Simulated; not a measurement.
Input file:

```yaml
crystal:
  periodic: [false, false, false]
  atoms:
    - {symbol: C, position_ang: [-0.732951, 0.000799, 0.014355]}
    - {symbol: F, position_ang: [0.642516, -0.001108, -0.003510]}
    - {symbol: H, position_ang: [-1.053588, 1.072536, -0.035870]}
    - {symbol: H, position_ang: [-1.135988, -0.540186, 0.885236]}
    - {symbol: H, position_ang: [-1.187124, -0.520980, -0.954259]}
basis:
  gaussian: {orbitals: 6-31G}
magnetization: {spin_polarized: false}
hamiltonian: {pseudopotentials: {relativity: scalar}}
correlation: {method: bccd_t, electrons: outside_noble_gas}
```

```sh
$ dft run in.yaml --threads 1 --pin off --events-out ev --progress --plain --max-ram 2393MiB
```

Log:

```
298 factors; integrals over basis functions are off by at most 2.3e-4 eV
mean field evaluation 1: about -3783.7416 eV, gradient 1.9e1 eV
mean field evaluation 2: about -3783.7414 eV, gradient 1.9e1 eV
mean field evaluation 4: about -3784.5174 eV, gradient 1.6e0 eV
mean field evaluation 8: about -3784.5257 eV, gradient 2.8e-4 eV
mean field evaluation 16: about -3784.5173 eV, gradient 1.6e0 eV
mean field -3784.52569779 eV, -139.0787541502 hartree, gradient 2.7e-6 eV, S^2 0.000000; 0 other end points of the search recorded, 0 dependent functions left out
2 core orbitals not correlated: weight in the atoms' cores, before any rotation towards them, 1.000 or more for the frozen orbitals, at most 0.000 for the correlated occupied ones
reference -3784.52569779 eV, -139.0787541502 hartree; 7, 7 occupied and 15, 15 virtual orbitals, 298 factors
second order -5.87947143 eV of doubles, -0.00000000 eV of singles
cycle   1  -6.08505451 eV  change   -2.1e-1 eV  update   5.9e-2
cycle   2  -6.26822885 eV  change   -1.8e-1 eV  update   2.0e-2
cycle   3  -6.33016061 eV  change   -6.2e-2 eV  update   9.7e-3
cycle   4  -6.33038301 eV  change   -2.2e-4 eV  update   1.6e-3
cycle   5  -6.33088497 eV  change   -5.0e-4 eV  update   4.9e-4
cycle   6  -6.33097395 eV  change   -8.9e-5 eV  update   1.3e-4
cycle   7  -6.33093110 eV  change    4.3e-5 eV  update   3.0e-5
cycle   8  -6.33093094 eV  change    1.6e-7 eV  update   8.5e-6
perturbative correction -0.10987274 eV, -0.0040377486 hartree
Total energy: -3790.96650147 eV, -139.3154493197 hartree
Relativity: scalar
```

Ran on 1 thread of Arm Neoverse V2, shared host: 0.18 s wall, 0.07 GiB peak host memory.
